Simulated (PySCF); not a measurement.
# BF (SMILES [B]F): MP2/def2-QZVPP

What is the vertical ionisation energy of BF at MP2/def2-QZVPP? Input form: a Python script.

The results are computed with PySCF 2.14.0.

**1. The molecule**

BF has 2 atoms, charge 0, and is taken as a singlet. SMILES: `[B]F`. The shape is that of a PBE0-D4/def2-TZVP optimisation.

Bond lengths: B1–F2 1.263 Å.

**2. The energy at MP2/def2-QZVPP**

job.py reads:

```python
from pyscf import gto, scf, mp

mol = gto.M(
    atom='B 0.000000 -0.000000 -0.009350; F -0.000000 0.000000 1.253740',
    verbose=3,
    max_memory=1860,
    spin=0,
    basis='def2-qzvpp',
)

calc0 = scf.RHF(mol)
calc0.conv_tol = 1e-10
calc0.kernel()
if not calc0.converged:
    calc0 = calc0.newton().run(calc0.mo_coeff, calc0.mo_occ)

pt = mp.MP2(calc0, frozen=2).run()
e_tot = pt.e_tot
print('E(%s) = %.9f' % ('MP2', e_tot))
```

Started as:

```bash
$ OMP_NUM_THREADS=1 python job.py
```

Log:

```text
converged SCF energy = -124.168076602093
E(RMP2) = -124.516848807884  E_corr = -0.348772205791333
E(SCS-RMP2) = -124.514681872831  E_corr = -0.346605270738939
E(MP2) = -124.516848808
```

Wall time 4.5 s (1 thread of Arm Neoverse N1, shared host); peak memory 0.3 GiB.

**3. The doublet cation, same level**

job.py reads:

```python
from pyscf import gto, scf, mp

mol = gto.M(
    atom='B 0.000000 -0.000000 -0.009350; F -0.000000 0.000000 1.253740',
    spin=1,
    verbose=4,
    charge=1,
    max_memory=1860,
    basis='def2-qzvpp',
)

mf = scf.UHF(mol)
mf.conv_tol = 1e-10
mf.kernel()
if not mf.converged:
    mf = mf.newton().run(mf.mo_coeff, mf.mo_occ)

pt = mp.MP2(mf, frozen=2).run()
e_tot = pt.e_tot
print(f'total energy: {e_tot:.8f} hartree')
```

Started as:

```bash
$ OMP_NUM_THREADS=1 python job.py
```

Log:

```text
PySCF version 2.14.0

[INPUT] num. atoms = 2
[INPUT] num. electrons = 13
[INPUT] charge = 1
[INPUT] spin (= nelec alpha-beta = 2S) = 1
[INPUT] symmetry False subgroup None
[INPUT] Mole.unit = angstrom
[INPUT] Symbol           X                Y                Z      unit          X                Y                Z       unit  Magmom
[INPUT]  1 B      0.000000000000   0.000000000000  -0.009350000000 AA    0.000000000000   0.000000000000  -0.017668939265 Bohr   0.0
[INPUT]  2 F      0.000000000000   0.000000000000   1.253740000000 AA    0.000000000000   0.000000000000   2.369225231412 Bohr   0.0

nuclear repulsion = 18.8529514851673
number of shells = 34
number of NR pGTOs = 154
number of NR cGTOs = 114
basis = def2-qzvpp
ecp = {}

[... 65 lines left out ...]
converged SCF energy = -123.802652922448  <S^2> = 0.75331545  2S+1 = 2.0033127
[... 1 line left out ...]
******** <class 'pyscf.mp.ump2.UMP2'> ********
nocc = (np.int64(5), np.int64(4)), nmo = (112, 112)
frozen orbitals 2
E(UMP2) = -124.119052102592  E_corr = -0.316399180143716
E(SCS-UMP2) = -124.111772655078  E_corr = -0.309119732629733
E_corr(same-spin) = -0.0814145579339148
E_corr(oppo-spin) = -0.234984622209801
total energy: -124.11905210 hartree
```

Wall time 7.5 s (1 thread of Arm Neoverse N1, shared host); peak memory 0.31 GiB.

**4. Outcome**

Level: MP2/def2-QZVPP, 2 core orbitals frozen.

| quantity | value |
| --- | --- |
| singlet BF: total energy | -124.51685 Eh |
| singlet BF: dipole moment (Hartree–Fock density) | 0.87 D |
| singlet BF: HOMO energy (Hartree–Fock orbitals) | -11.02 eV |
| singlet BF: LUMO energy (Hartree–Fock orbitals) | 1.91 eV |
| singlet BF: HOMO–LUMO gap (Hartree–Fock orbitals) | 12.93 eV |
| singlet BF: correlation energy (2 core orbitals frozen) | -348.8 mEh |
| doublet cation: total energy | -124.11905 Eh |
| doublet cation: HOMO energy (Hartree–Fock orbitals) (highest over α and β) | -24.22 eV |
| doublet cation: LUMO energy (Hartree–Fock orbitals) (lowest over α and β) | -9.11 eV |
| doublet cation: correlation energy (2 core orbitals frozen) | -316.4 mEh |
| doublet cation: ⟨S²⟩ of the reference determinant | 0.753 |
| vertical ionisation energy (to the doublet cation) | 10.825 eV |

Removing an electron at fixed nuclei costs 10.82 eV (250 kcal/mol).
